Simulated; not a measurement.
Results of revPBE (PAW) for antifluorite Na2Se.

Numerical settings: plane-wave cutoff 520 eV, 8×8×8 k mesh, Fermi–Dirac smearing 0.01 eV, scalar-relativistic PAW data made under PBE.

Pressure at four volumes; x = ln(V/28.001 Å³). One pressure is withheld.

```tsv
V (Å³/atom)	x	P (GPa)
26.321	-0.0619	1.510
28.001	0.0000	-0.004
29.121	0.0392	-0.780
29.681	0.0583	?
```

Pass a parabola P(x) through the three rows shown, estimate the bulk modulus and its pressure derivative near zero pressure, and predict the withheld pressure.

Slopes between the rows: (-0.004 − (1.510))/(0.0000 − (-0.0619)) = -24.46 and (-0.780 − (-0.004))/(0.0392 − (0.0000)) = -19.80 GPa. Their difference over the span 0.1011 is c = 4.66/0.1011 = 46.1 GPa, so P(x) = 1.510 + (-24.46)(x − (-0.0619)) + 46.1 (x − (-0.0619))(x − (0.0000)). At the middle row B = −dP/dx = −[-24.46 + 46.1 × 0.0619] = 21.6 GPa, and B′ = dB/dP = 2c/B = 4.3. At x = 0.0583 the parabola gives -1.107 GPa; the run gives -1.111 GPa. The Birch–Murnaghan fit to the energies at all volumes has B0 = 21.5 GPa and B′ = 4.2.

Note: the volume lies 6 % above that of the published cell.
